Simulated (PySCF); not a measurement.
Gas-phase reaction: 4 H₃SiCCH + C₄H₈ (1-butene) = 4 SiH₃ + 4 C₃H₃ (propargyl)

Method: PySCF energies (xtb for GFN2) plus ideal-gas RRHO corrections (1 bar). S°(298 K) at PBE0/def2-TZVP differs from the NASA 1993 table for C₄H₈ (1-butene) (-15 J/mol/K); whether the harmonic model or the table's entry is off was not settled. † marks an energy on the PBE0/def2-TZVP geometry and frequencies; other levels use their own. MP2 freezes the core. Open shells (unrestricted): SiH₃ (multiplicity 2), C₃H₃ (propargyl) (multiplicity 2); the rest are closed-shell singlets. GFN2 has no spin-polarisation term. B3LYP is the form with VWN-RPA correlation. MP2 isn't extrapolated to the basis-set limit; its ΔH°(298 K) is 1347.2 kJ in def2-SVP and 1425.0 kJ in def2-TZVPP. The harmonic model lacks anharmonicity and excited electronic states, which grow with temperature; levels with a mode under 35 cm⁻¹ are left out. Internal rotation in C₄H₈ (1-butene) is treated as a harmonic vibration of one conformer, which makes the entropy rough. Warning, spin contamination: C₃H₃ (propargyl) (HF/def2-TZVP†, MP2/def2-TZVPP†).

| level | ΔE electronic, kJ | ΔH°(298 K), kJ | ΔS°(298 K), J/K | ΔG°(1000 K), kJ |
|---|---|---|---|---|
| B3LYP/def2-TZVP† | 1169 | 1101 | 518 | 577 |
| BLYP/def2-TZVP† | 1129 | 1061 | 518 | 537 |
| GFN2-xTB | 1307 | 1252 | 515 | 732 |
| HF/def2-TZVP† | 891 | 823 | 518 | 299 |
| MP2/def2-TZVPP† | 1493 | 1425 | 518 | 901 |
| PBE/def2-TZVP† | 1156 | 1089 | 518 | 565 |
| r2SCAN/def2-TZVP† | 1124 | 1057 | 518 | 533 |
| ωB97M-V/def2-TZVP† | 1312 | 1244 | 518 | 720 |
ΔH° is lowest at HF/def2-TZVP† and highest at MP2/def2-TZVPP†. No reference value is set beside these.
